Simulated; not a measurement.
## Molecular dynamics of BClFH₃

The input (input.yaml):

```yaml
crystal:
  periodic: [false, false, false]
  atoms:
    - { symbol: B, position_ang: [0.03723, 0.169305, 0.08402] }
    - { symbol: H, position_ang: [0.036105, -0.192064, 1.347993] }
    - { symbol: F, position_ang: [1.208016, -0.046693, -0.475678] }
    - { symbol: H, position_ang: [-1.0035, -0.067623, -0.43141] }
    - { symbol: Cl, position_ang: [-0.059981, 2.225931, 0.708316] }
    - { symbol: H, position_ang: [0.03293, 0.834444, 1.391461] }
basis:
  gaussian: { orbitals: def2-SVP }
hamiltonian:
  xc: hf
md:
  timestep: 0.5
  n_steps: 200
  ensemble: nve
  temperature: 100.0
  initial_velocities: maxwell_boltzmann
  seed: 8127
```

Launched with:

```bash
$ dft run input.yaml --threads 1 --pin off --max-ram 2048MiB --backend cpu --events-out ev --progress --plain --runs-dir out
```

It starts at the highest image of a converged band. Of that band: Neighbouring images differ by up to 1.6 eV, so the band resolves the path poorly. A vibrational analysis at the climbing image gives one clearly imaginary mode, 1396i cm⁻¹: a first-order saddle point.

Output, in part (one step line in 4, the closing report, with atoms numbered from 0):

```
md step     0: t =     0.00 fs  T =   100.0 K  F+E_penalty+E_count = -15921.61503012 eV  E_kin = 0.051704 eV  conserved = -15921.56332612 eV  (35 SCF iters)
md step     4: t =     2.00 fs  T =    72.8 K  F+E_penalty+E_count = -15921.60074047 eV  E_kin = 0.037653 eV  conserved = -15921.56308740 eV  (34 SCF iters)
md step     8: t =     4.00 fs  T =    75.7 K  F+E_penalty+E_count = -15921.60213120 eV  E_kin = 0.039124 eV  conserved = -15921.56300756 eV  (34 SCF iters)
md step    12: t =     6.00 fs  T =   149.8 K  F+E_penalty+E_count = -15921.64056136 eV  E_kin = 0.077446 eV  conserved = -15921.56311488 eV  (34 SCF iters)
md step    16: t =     8.00 fs  T =   262.0 K  F+E_penalty+E_count = -15921.69865956 eV  E_kin = 0.135480 eV  conserved = -15921.56317953 eV  (35 SCF iters)
md step    20: t =    10.00 fs  T =   455.0 K  F+E_penalty+E_count = -15921.79794897 eV  E_kin = 0.235239 eV  conserved = -15921.56270986 eV  (55 SCF iters)
md step    24: t =    12.00 fs  T =   895.7 K  F+E_penalty+E_count = -15922.02670485 eV  E_kin = 0.463116 eV  conserved = -15921.56358872 eV  (34 SCF iters)
md step    28: t =    14.00 fs  T =  1346.7 K  F+E_penalty+E_count = -15922.25925246 eV  E_kin = 0.696287 eV  conserved = -15921.56296592 eV  (33 SCF iters)
md step    32: t =    16.00 fs  T =  1913.5 K  F+E_penalty+E_count = -15922.55316190 eV  E_kin = 0.989348 eV  conserved = -15921.56381343 eV  (33 SCF iters)
md step    36: t =    18.00 fs  T =  2392.9 K  F+E_penalty+E_count = -15922.80014198 eV  E_kin = 1.237213 eV  conserved = -15921.56292886 eV  (33 SCF iters)
md step    40: t =    20.00 fs  T =  2924.7 K  F+E_penalty+E_count = -15923.07644562 eV  E_kin = 1.512209 eV  conserved = -15921.56423682 eV  (33 SCF iters)
md step    44: t =    22.00 fs  T =  3324.5 K  F+E_penalty+E_count = -15923.28218360 eV  E_kin = 1.718893 eV  conserved = -15921.56329055 eV  (34 SCF iters)
md step    48: t =    24.00 fs  T =  3689.8 K  F+E_penalty+E_count = -15923.47255248 eV  E_kin = 1.907751 eV  conserved = -15921.56480178 eV  (36 SCF iters)
md step    52: t =    26.00 fs  T =  3712.5 K  F+E_penalty+E_count = -15923.48318273 eV  E_kin = 1.919516 eV  conserved = -15921.56366683 eV  (37 SCF iters)
md step    56: t =    28.00 fs  T =  3568.9 K  F+E_penalty+E_count = -15923.40922339 eV  E_kin = 1.845239 eV  conserved = -15921.56398483 eV  (38 SCF iters)
md step    60: t =    30.00 fs  T =  3278.3 K  F+E_penalty+E_count = -15923.25850348 eV  E_kin = 1.694994 eV  conserved = -15921.56350954 eV  (37 SCF iters)
md step    64: t =    32.00 fs  T =  3030.1 K  F+E_penalty+E_count = -15923.12963025 eV  E_kin = 1.566676 eV  conserved = -15921.56295465 eV  (27 SCF iters)
md step    68: t =    34.00 fs  T =  3011.1 K  F+E_penalty+E_count = -15923.12058441 eV  E_kin = 1.556875 eV  conserved = -15921.56370911 eV  (27 SCF iters)
md step    72: t =    36.00 fs  T =  3146.4 K  F+E_penalty+E_count = -15923.18945391 eV  E_kin = 1.626798 eV  conserved = -15921.56265551 eV  (37 SCF iters)
md step    76: t =    38.00 fs  T =  3592.1 K  F+E_penalty+E_count = -15923.42129231 eV  E_kin = 1.857235 eV  conserved = -15921.56405769 eV  (38 SCF iters)
md step    80: t =    40.00 fs  T =  3979.5 K  F+E_penalty+E_count = -15923.62107221 eV  E_kin = 2.057573 eV  conserved = -15921.56349875 eV  (36 SCF iters)
md step    84: t =    42.00 fs  T =  4167.2 K  F+E_penalty+E_count = -15923.71948020 eV  E_kin = 2.154630 eV  conserved = -15921.56484980 eV  (37 SCF iters)
md step    88: t =    44.00 fs  T =  3936.5 K  F+E_penalty+E_count = -15923.59885176 eV  E_kin = 2.035345 eV  conserved = -15921.56350682 eV  (38 SCF iters)
md step    92: t =    46.00 fs  T =  3627.4 K  F+E_penalty+E_count = -15923.43970188 eV  E_kin = 1.875503 eV  conserved = -15921.56419904 eV  (38 SCF iters)
md step    96: t =    48.00 fs  T =  3197.2 K  F+E_penalty+E_count = -15923.21651353 eV  E_kin = 1.653063 eV  conserved = -15921.56345071 eV  (27 SCF iters)
md step   100: t =    50.00 fs  T =  2860.9 K  F+E_penalty+E_count = -15923.04190971 eV  E_kin = 1.479206 eV  conserved = -15921.56270333 eV  (37 SCF iters)
md step   104: t =    52.00 fs  T =  2862.6 K  F+E_penalty+E_count = -15923.04344699 eV  E_kin = 1.480085 eV  conserved = -15921.56336218 eV  (37 SCF iters)
md step   108: t =    54.00 fs  T =  3029.7 K  F+E_penalty+E_count = -15923.12954764 eV  E_kin = 1.566456 eV  conserved = -15921.56309205 eV  (56 SCF iters)
md step   112: t =    56.00 fs  T =  3265.6 K  F+E_penalty+E_count = -15923.25285403 eV  E_kin = 1.688435 eV  conserved = -15921.56441937 eV  (36 SCF iters)
md step   116: t =    58.00 fs  T =  3346.3 K  F+E_penalty+E_count = -15923.29339322 eV  E_kin = 1.730188 eV  conserved = -15921.56320533 eV  (36 SCF iters)
md step   120: t =    60.00 fs  T =  3494.0 K  F+E_penalty+E_count = -15923.37072894 eV  E_kin = 1.806544 eV  conserved = -15921.56418456 eV  (34 SCF iters)
md step   124: t =    62.00 fs  T =  3600.7 K  F+E_penalty+E_count = -15923.42447643 eV  E_kin = 1.861715 eV  conserved = -15921.56276132 eV  (36 SCF iters)
md step   128: t =    64.00 fs  T =  3855.2 K  F+E_penalty+E_count = -15923.55779993 eV  E_kin = 1.993286 eV  conserved = -15921.56451347 eV  (37 SCF iters)
md step   132: t =    66.00 fs  T =  3818.2 K  F+E_penalty+E_count = -15923.53834263 eV  E_kin = 1.974156 eV  conserved = -15921.56418646 eV  (37 SCF iters)
md step   136: t =    68.00 fs  T =  3497.2 K  F+E_penalty+E_count = -15923.37218715 eV  E_kin = 1.808202 eV  conserved = -15921.56398539 eV  (36 SCF iters)
md step   140: t =    70.00 fs  T =  3105.9 K  F+E_penalty+E_count = -15923.16938362 eV  E_kin = 1.605865 eV  conserved = -15921.56351862 eV  (59 SCF iters)
md step   144: t =    72.00 fs  T =  2920.2 K  F+E_penalty+E_count = -15923.07239149 eV  E_kin = 1.509870 eV  conserved = -15921.56252128 eV  (37 SCF iters)
md step   148: t =    74.00 fs  T =  3200.3 K  F+E_penalty+E_count = -15923.21820497 eV  E_kin = 1.654701 eV  conserved = -15921.56350366 eV  (37 SCF iters)
md step   152: t =    76.00 fs  T =  3659.8 K  F+E_penalty+E_count = -15923.45582033 eV  E_kin = 1.892276 eV  conserved = -15921.56354435 eV  (37 SCF iters)
md step   156: t =    78.00 fs  T =  3987.1 K  F+E_penalty+E_count = -15923.62662772 eV  E_kin = 2.061469 eV  conserved = -15921.56515859 eV  (37 SCF iters)
md step   160: t =    80.00 fs  T =  3872.5 K  F+E_penalty+E_count = -15923.56570023 eV  E_kin = 2.002221 eV  conserved = -15921.56347905 eV  (36 SCF iters)
md step   164: t =    82.00 fs  T =  3728.5 K  F+E_penalty+E_count = -15923.49220762 eV  E_kin = 1.927793 eV  conserved = -15921.56441472 eV  (34 SCF iters)
md step   168: t =    84.00 fs  T =  3471.3 K  F+E_penalty+E_count = -15923.35802366 eV  E_kin = 1.794825 eV  conserved = -15921.56319820 eV  (34 SCF iters)
md step   172: t =    86.00 fs  T =  3333.1 K  F+E_penalty+E_count = -15923.28679399 eV  E_kin = 1.723369 eV  conserved = -15921.56342462 eV  (34 SCF iters)
md step   176: t =    88.00 fs  T =  3290.0 K  F+E_penalty+E_count = -15923.26497664 eV  E_kin = 1.701078 eV  conserved = -15921.56389849 eV  (34 SCF iters)
md step   180: t =    90.00 fs  T =  3159.7 K  F+E_penalty+E_count = -15923.19711954 eV  E_kin = 1.633667 eV  conserved = -15921.56345228 eV  (36 SCF iters)
md step   184: t =    92.00 fs  T =  3066.8 K  F+E_penalty+E_count = -15923.14938099 eV  E_kin = 1.585646 eV  conserved = -15921.56373473 eV  (37 SCF iters)
md step   188: t =    94.00 fs  T =  3079.1 K  F+E_penalty+E_count = -15923.15507183 eV  E_kin = 1.592041 eV  conserved = -15921.56303113 eV  (38 SCF iters)
md step   192: t =    96.00 fs  T =  3256.0 K  F+E_penalty+E_count = -15923.24757871 eV  E_kin = 1.683482 eV  conserved = -15921.56409624 eV  (37 SCF iters)
md step   196: t =    98.00 fs  T =  3382.4 K  F+E_penalty+E_count = -15923.31162066 eV  E_kin = 1.748832 eV  conserved = -15921.56278865 eV  (37 SCF iters)
md step   200: t =   100.00 fs  T =  3587.2 K  F+E_penalty+E_count = -15923.41934849 eV  E_kin = 1.854720 eV  conserved = -15921.56462847 eV  (58 SCF iters)
Total energy: -15923.41934849 eV, -585.1748677758 hartree
Atom 0 at     0.047864     0.859185    -0.543267 Å, force     1.007027    -0.586358     2.184195 eV/Å
Atom 1 at     1.618006    -6.985664     7.634044 Å, force    -0.118061     0.193785    -0.458405 eV/Å
Atom 2 at     1.064858    -0.032352    -0.335780 Å, force    -2.100051     2.330489    -0.616354 eV/Å
Atom 3 at    -0.909339     0.578033    -1.211091 Å, force     0.592886     0.130007    -0.156257 eV/Å
Atom 4 at    -0.074244     2.396852     0.509932 Å, force     0.500120    -1.874146    -1.411586 eV/Å
Atom 5 at     1.442621    -6.697375     6.952402 Å, force     0.118079    -0.193777     0.458407 eV/Å
Dipole moment:    -0.152574    -0.054441    -0.236426 e Å
```

All steps were run. The conserved energy stayed within 0.31 meV per atom of its start (net change -0.22 meV per atom), so the integration is sound. The kinetic energy rose, since the run started high on the potential surface and went downhill. It ends in pieces (BClFH + H2), so much of that is their flight and rotation, not heat. A run of 0.1 ps of so small a system gives no equilibrium averages. The orbitals stay closed-shell, which can raise the energy where a bond breaks towards radicals; this wasn't checked here.

Between its relaxed ends the band would form B1–Cl5, H2–H6 and break B1–H2, Cl5–H6. These pairs go: B1–Cl5 2.15 → 1.87 Å, H2–H6 1.03 → 0.76 Å, B1–H2 1.31 → 11.44 Å, Cl5–H6 1.55 → 11.25 Å. In the last frame they stand as after the step (other bonds may differ from the relaxed reactants and products). It ends as BClFH + H2. Pairs count as bonded within 1.25 times the sum of covalent radii (0.12 Å more for H–H).

Last frame:

```xyz
6
Properties=species:S:1:pos:R:3
B 0.048 0.859 -0.543
H 1.618 -6.986 7.634
F 1.065 -0.032 -0.336
H -0.909 0.578 -1.211
Cl -0.074 2.397 0.510
H 1.443 -6.697 6.952
```

The run took 85 s on 1 thread of Arm Neoverse V2, on a shared host, peak memory 0.094 GiB.
